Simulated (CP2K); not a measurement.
# PM3 run of SiH4O (SMILES O[SiH3])

What is the energy change on altering one bond length of SiH4O at PM3? 

The calculation is run with CP2K 2026.2.

8 further runs of the same task are left out: 5 that didn't finish, 3 set aside as unsound or not needed. Runs told in other sessions of the task aren't counted.

## (1) The system as given

SiH4O: 6 atoms, total charge 0, spin state singlet. As SMILES, `O[SiH3]`. The coordinates come from a PBE0-D4/def2-TZVP relaxation.

Bond lengths: O1–Si2 1.648 Å, O1–H3 0.957 Å, Si2–H4 1.489 Å, Si2–H5 1.481 Å, Si2–H6 1.489 Å. Angles: O1–Si2–H4 111.7°, O1–Si2–H5 105.9°, O1–Si2–H6 111.7°, Si2–O1–H3 117.9°, H4–Si2–H5 109.9°, H4–Si2–H6 107.9°, H5–Si2–H6 109.9°.

## (2) A single-point energy at PM3

The input, mol.inp:

```
&GLOBAL
 PROJECT mol
 RUN_TYPE ENERGY
 PRINT_LEVEL MEDIUM
&END
&FORCE_EVAL
 METHOD QS
 &DFT
  CHARGE 0
  MULTIPLICITY 1
  &QS
   METHOD PM3
   EPS_DEFAULT 1.0E-10
   &SE
    &COULOMB
     CUTOFF [angstrom] 50
     RC_RANGE [angstrom] 0
    &END
    &EXCHANGE
     CUTOFF [angstrom] 50
     RC_RANGE [angstrom] 0
    &END
   &END
  &END
  &POISSON
   PERIODIC NONE
   POISSON_SOLVER ANALYTIC
  &END
  &SCF
   SCF_GUESS ATOMIC
   EPS_SCF 1.0E-07
   MAX_SCF 100
   ADDED_MOS 2
   &DIAGONALIZATION
    ALGORITHM STANDARD
   &END
   &MIXING
    METHOD DIRECT_P_MIXING
    ALPHA 0.4
   &END
  &END
  &PRINT
   &MOMENTS
    PERIODIC F
    REFERENCE COM
    MAX_MOMENT 1
   &END
   &MO ON
    ENERGIES T
    OCCUPATION_NUMBERS T
    NDIGITS 6
    &EACH
     QS_SCF 0
    &END
    ADD_LAST NUMERIC
   &END
   &HIRSHFELD OFF
   &END
  &END
 &END
 &SUBSYS
  &CELL
   ABC [angstrom] 12.2 12.8 12.1
   PERIODIC NONE
  &END
  &COORD
   O      0.636700    -1.030300     0.419000
   Si    -0.035700     0.346500    -0.187000
   H      0.069100    -1.629200     0.904700
   H     -1.128300     0.045700    -1.152800
   H      1.060500     1.064900    -0.875600
   H     -0.602300     1.202400     0.891700
  &END
  &TOPOLOGY
   &CENTER_COORDINATES
   &END
  &END
 &END
&END
```

Run with:

```bash
$ OMP_NUM_THREADS=1 cp2k.psmp mol.inp > mol.out
```

What it wrote:

```text
CP2K| version string:                                       CP2K version 2026.2
[...]
 GLOBAL| Method name                                                        CP2K
[...]
 GLOBAL| Run type                                                         ENERGY
[...]
                             - Atoms:                                          6
[...]
                             - Spherical basis functions:                     12
[...]
 Number of electrons:                                                         14
[...]
     1 P_Mix/Diag. 0.40E+00    0.0     0.61953897       -12.9163002379 -1.29E+01
[...]
    16 DIIS/Diag.  0.67E-07    0.0     0.00000009       -15.7434224539 -3.36E-13
  *** SCF run converged in    16 steps ***
  Core-core repulsion energy [eV]:                            433.95280482773990
  Core Hamiltonian energy [eV]:                              -674.29377030115916
  Two-electron integral energy [eV]:                         -376.11869227364292
  Electronic energy [eV]:                                    -862.35311643798059
  Total energy [eV]:                                         -428.40031161024069
  Atomic reference energy [eV]:                               425.74408738616461
  Heat of formation [kcal/mol]:                               -61.25399062469837
[...]
 SE_DIPOLE| Moment [Debye]          1.25235979      -0.11228008      -0.25993182
 SE_DIPOLE| Derivative [a.u.]       0.00000000       0.00000000       0.00000000
 ENERGY| Total FORCE_EVAL ( QS ) energy [hartree]            -15.743422453945582
[...]
```

Run time: 0.22 s. Hardware: 1 thread of Arm Neoverse V2, shared host.

## (3) The distorted shape, same level

The input, calc.inp:

```
&global
  project_name calc
  run_type ENERGY
  print_level MEDIUM
&end global

&force_eval
  method Quickstep
  &dft
    &qs
      method PM3
      eps_default 1.0E-10
      &se
        &coulomb
          cutoff [angstrom] 50
          rc_range [angstrom] 0
        &end coulomb
        &exchange
          cutoff [angstrom] 50
          rc_range [angstrom] 0
        &end exchange
      &end se
    &end qs
    &poisson
      periodic NONE
      poisson_solver ANALYTIC
    &end poisson
    &scf
      scf_guess ATOMIC
      eps_scf 1.0E-07
      max_scf 100
      added_mos 2
      &diagonalization
        algorithm STANDARD
      &end diagonalization
      &mixing
        method DIRECT_P_MIXING
        alpha 0.4
      &end mixing
    &end scf
    &print
      &moments
        periodic F
        reference COM
        max_moment 1
      &end moments
      &mo ON
        energies T
        occupation_numbers T
        ndigits 6
        &each
          qs_scf 0
        &end each
        add_last NUMERIC
      &end mo
      &hirshfeld OFF
      &end hirshfeld
    &end print
  &end dft
  &subsys
    &cell
      abc 12.2 13.6 12.6
      periodic NONE
    &end cell
    &coord
      O      1.317795    -0.311646    -0.163819
      Si     0.645395     1.065154    -0.769819
      H      0.069100    -1.629200     0.904700
      H     -0.447205     0.764354    -1.735619
      H      1.741595     1.783554    -1.458419
      H      0.078795     1.921054     0.308881
    &end coord
    &topology
      &center_coordinates
      &end center_coordinates
    &end topology
  &end subsys
&end force_eval
```

Run with:

```bash
$ OMP_NUM_THREADS=1 cp2k.psmp -i calc.inp > calc.out 2>&1
```

What it wrote:

```text
CP2K| version string:                                       CP2K version 2026.2
[...]
 GLOBAL| Method name                                                        CP2K
[...]
 GLOBAL| Run type                                                         ENERGY
[...]
                             - Atoms:                                          6
[...]
                             - Spherical basis functions:                     12
[...]
 Number of electrons:                                                         14
[...]
     1 P_Mix/Diag. 0.40E+00    0.0     0.90264113       -13.1412719915 -1.31E+01
[...]
    35 DIIS/Diag.  0.74E-07    0.0     0.00000010       -15.5190964659 -1.95E-14
  *** SCF run converged in    35 steps ***
  Core-core repulsion energy [eV]:                            394.28924755816217
  Core Hamiltonian energy [eV]:                              -662.19273268478298
  Two-electron integral energy [eV]:                         -308.78521182550139
  Electronic energy [eV]:                                    -816.58533859753356
  Total energy [eV]:                                         -422.29609103937150
  Atomic reference energy [eV]:                               425.74408738616461
  Heat of formation [kcal/mol]:                                79.51269097921147
[...]
 SE_DIPOLE| Moment [Debye]          1.45690268       0.06425602      -0.41295419
 SE_DIPOLE| Derivative [a.u.]       0.00000000       0.00000000       0.00000000
 ENERGY| Total FORCE_EVAL ( QS ) energy [hartree]            -15.519096465857384
[...]
```

It took 0.22 s on 1 thread of Arm Neoverse V2, shared host.

## (4) Summary of results

Level: PM3.

| quantity | value |
| --- | --- |
| first shape: total energy | -15.74342 Eh |
| first shape: dipole moment | 1.28 D |
| first shape: HOMO energy | -10.13 eV |
| first shape: LUMO energy | 0.93 eV |
| first shape: HOMO–LUMO gap | 11.07 eV |
| first shape: heat of formation | -61.3 kcal/mol |
| distorted shape: total energy | -15.51910 Eh |
| distorted shape: dipole moment | 1.52 D |
| distorted shape: HOMO energy | -9.48 eV |
| distorted shape: LUMO energy | -2.02 eV |
| distorted shape: HOMO–LUMO gap | 7.46 eV |
| distorted shape: heat of formation | 79.5 kcal/mol |
| energy change with the O1–H3 bond stretched from 0.957 to 2.106 Å | 6.104 eV |

**Reading.** One bond (distorted shape) is far stretched, which a spin-restricted single reference describes badly. With the O1–H3 bond stretched from 0.957 to 2.106 Å the energy rises by 6.10 eV (141 kcal/mol). The first shape isn't relaxed at this level, so the change isn't measured from a minimum. A restricted reference can't describe the breaking bond well at this length.
